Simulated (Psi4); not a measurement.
**HF/STO-3G run of SiF2 (SMILES F[Si]F)**

What is the vertical singlet–triplet gap of SiF2 at HF/STO-3G? 

The results are computed with Psi4 1.11.

### Step 1. The structure to begin with

The species is SiF2 (3 atoms), meant as a singlet with charge 0. SMILES: `F[Si]F`. Geometry: relaxed at PBE0-D4/def2-TZVP.

Bond lengths: F1–Si2 1.602 Å, Si2–F3 1.602 Å. Angles: F1–Si2–F3 100.6°.

### Step 2. Energy and forces at HF/STO-3G

File f2si.in:

```
memory 1600 MB

molecule {
  0 1
  F      0.31426145     2.35611053     0.43350317
  Si    -1.12419807    -0.08768329    -0.62379859
  F      0.80993662    -2.26842724     0.19029542
  units bohr
  symmetry c1
  no_reorient
  no_com
}

set basis STO-3G
set puream true
set e_convergence 1e-09
set d_convergence 1e-08
set scf_type pk

E, wfn = gradient('hf', return_wfn=True)
oeprop(wfn, 'MULLIKEN_CHARGES', 'WIBERG_LOWDIN_INDICES', 'DIPOLE', title='HF')
```

Started as:

```sh
$ psi4 -i f2si.in -o f2si.out -n 1
```

f2si.out:

```text
[...]
  Running in c1 symmetry.
[...]
  Nuclear repulsion =  100.658413757844158
[...]
  Multiplicity = 1
[...]
  Nalpha       = 16
  Nbeta        = 16
[...]
    Number of basis functions: 19
[...]
   @RHF iter   1:  -481.61913097341341   -1.39630e+00   1.30537e-02 DIIS/ADIIS
[...]
   @RHF iter  10:  -481.68389546729372   -8.52651e-13   1.30477e-09 DIIS
[...]
    Orbital Energies [Eh]
    ---------------------
    Doubly Occupied:
       1A    -67.948284     2A    -25.812032     3A    -25.811800
       4A     -5.951604     5A     -3.968738     6A     -3.968683
       7A     -3.967186     8A     -1.446991     9A     -1.417307
      10A     -0.597878    11A     -0.482549    12A     -0.467116
      13A     -0.460420    14A     -0.406110    15A     -0.405796
      16A     -0.251557
[...]
  @RHF Final Energy:  -481.68389546729372
   => Energetics <=
    Nuclear Repulsion Energy =            100.6584137578441585
    One-Electron Energy =                -877.9565173925535646
    Two-Electron Energy =                 295.6142081674156543
    Total Energy =                       -481.6838954672937234
[...]
  -Total Gradient:
     Atom            X                  Y                   Z
    ------   -----------------  -----------------  -----------------
       1       -0.011005466122     0.012034846343    -0.004673844825
       2        0.019266188193     0.001507235124     0.010690988571
       3       -0.008260722070    -0.013542081465    -0.006017143746
[...]
 Multipole Moments:
 ------------------------------------------------------------------------------------
     Multipole            Electronic (a.u.)      Nuclear  (a.u.)        Total (a.u.)
 ------------------------------------------------------------------------------------
 L = 1.  Multiply by 2.5417464519 to convert [e a0] to [Debye]
 Dipole X            :          5.3160070           -5.6209903           -0.3049834
 Dipole Y            :          0.4146378           -0.4384165           -0.0237787
 Dipole Z            :          2.9497638           -3.1189930           -0.1692292
 Magnitude           :                                                    0.3495981
[...]
  Mulliken Charges: (a.u.)
   Center  Symbol    Alpha    Beta     Spin     Total
       1     F     4.67817  4.67817  0.00000 -0.35634
       2    SI     6.64366  6.64366  0.00000  0.71268
       3     F     4.67817  4.67817  0.00000 -0.35634
   Total alpha = 16.00000, Total beta = 16.00000, Total charge =  0.00000
  Wiberg Bond Indices using Orthogonal Lowdin Orbitals:
[...]
```

Run time: 1.6 s. Hardware: 1 thread of Intel Xeon 6975P-C (Granite Rapids), shared host; peak memory 0.18 GiB.

### Step 3. The triplet: the energy at UHF/STO-3G

File f2si.in:

```
memory 1.6 GB

molecule geom {
  0 3
  F      0.166300     1.246800     0.229400
  Si    -0.594900    -0.046400    -0.330100
  F      0.428600    -1.200400     0.100700
  units angstrom
  symmetry c1
  no_reorient
  no_com
}

set {
  basis STO-3G
  reference uhf
  puream true
  e_convergence 1e-09
  d_convergence 1e-08
  scf_type pk
  maxiter 100
}

E, wfn = energy('hf', return_wfn=True)
```

Started as:

```sh
$ psi4 -n 1 f2si.in f2si.out
```

f2si.out:

```text
[...]
  Running in c1 symmetry.
[...]
  Nuclear repulsion =  100.658413605206448
[...]
  Multiplicity = 3
[...]
  Nalpha       = 17
  Nbeta        = 15
[...]
    Number of basis functions: 19
[...]
   @UHF iter   1:  -481.50560483303968   -1.28277e+00   1.33422e-02 ADIIS/DIIS
[...]
   @UHF iter  12:  -481.58093372120618   -2.04636e-12   9.73328e-09 DIIS
[...]
   @S^2 Observed:                2.007262247E+00
[...]
    Orbital Energies [Eh]
    ---------------------
    Alpha Occupied:
       1A    -67.911205     2A    -25.827858     3A    -25.827615
       4A     -5.929560     5A     -3.965817     6A     -3.953088
       7A     -3.943245     8A     -1.454123     9A     -1.427357
      10A     -0.636729    11A     -0.502399    12A     -0.500559
      13A     -0.483671    14A     -0.447886    15A     -0.405772
      16A     -0.337558    17A     -0.145013
    Alpha Virtual:
      18A      0.486286    19A      0.570887
    Beta Occupied:
[...]
  @UHF Final Energy:  -481.58093372120618
   => Energetics <=
    Nuclear Repulsion Energy =            100.6584136052064480
    One-Electron Energy =                -878.1691233772085070
    Two-Electron Energy =                 295.9297760507959083
    Total Energy =                       -481.5809337212061791
  UHF NO Occupations:
  HONO-2 :   15  A 1.9980941
  HONO-1 :   16  A 1.0000000
[...]
 Multipole Moments:
 ------------------------------------------------------------------------------------
     Multipole            Electronic (a.u.)      Nuclear  (a.u.)        Total (a.u.)
 ------------------------------------------------------------------------------------
 L = 1.  Multiply by 2.5417464519 to convert [e a0] to [Debye]
 Dipole X            :          4.7942608           -5.6209904           -0.8267296
 Dipole Y            :          0.3739368           -0.4384165           -0.0644796
 Dipole Z            :          2.6602549           -3.1189930           -0.4587381
 Magnitude           :                                                    0.9476709
[...]
```

It took 2 s on 1 thread of Intel Xeon 6975P-C (Granite Rapids), shared host; peak memory 0.18 GiB.

### Step 4. What came out

At HF/STO-3G:

| quantity | value |
| --- | --- |
| singlet: total energy | -481.68390 Eh |
| singlet: dipole moment | 0.89 D |
| singlet: HOMO energy | -6.85 eV |
| singlet: LUMO energy | 6.81 eV |
| singlet: HOMO–LUMO gap | 13.65 eV |
| singlet: largest force on an atom | 1.136 eV/Å |
| triplet: total energy | -481.58093 Eh |
| triplet: dipole moment | 2.41 D |
| triplet: HOMO energy (highest over α and β) | -3.95 eV |
| triplet: LUMO energy (lowest over α and β) | 4.11 eV |
| triplet: ⟨S²⟩ | 2.007 |
| vertical energy of the triplet above the singlet | 2.802 eV |

What this shows: At this shape the triplet lies 2.80 eV (270 kJ/mol) above the singlet. The largest force (singlet) is 1.14 eV/Å: the shape isn't a stationary point for this species at this level. In a minimal basis such a difference can be off by several eV, whatever the method. Mulliken charges (singlet) run from -0.36 on F1 to +0.71 on Si2.
